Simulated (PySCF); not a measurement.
From results back to the method.

C4H6N2.
SMILES with atom numbers: `[CH3:1][c:2]1[n:3][cH:4][cH:5][nH:6]1` (hydrogens: H7, H8, H9 on C1; H10 on C4; H11 on C5; H12 on N6)

The closed-shell ground state was solved 3 times with PySCF (density fitting, gas phase), always in the pcSseg-2 basis (300 functions), with these functionals: B97-2, KT3 and wB97X-D. Isolated species at its PBE0-D3(BJ)/def2-TZVP geometry, gas phase.

```csv
row,total energy (Eh),HOMO (eV),LUMO (eV),dipole (D)
P,-269.8247,-5.37,-0.59,3.47
Q,-265.5493,-8.20,2.02,3.72
R,-265.5446,-6.16,0.36,3.64
```

**Question.** Which functional belongs to which row?

**Answer.** P = KT3, Q = wB97X-D, R = B97-2. By rising HOMO–LUMO gap: KT3 (GGA) 4.78 eV; B97-2 (global hybrid, 21 % exact exchange) 6.52 eV; wB97X-D (range-separated hybrid) 10.22 eV. Total energies of different functionals aren't bounds to one another; each is stationary for its own functional.

wB97X-D is run here without its empirical dispersion term; that term would change no orbital, density or response property at a fixed geometry.

Wall-clock times with 12 atoms in the input: B97-2/pcSseg-2 NMR shielding, 35 s; wB97X-D/pcSseg-2 NMR shielding, 48 s; KT3/pcSseg-2 NMR shielding, 63 s. They ran on one thread of AMD EPYC 7R43. This isn't a like-for-like benchmark. The hosts were shared with other jobs, which can slow a run.
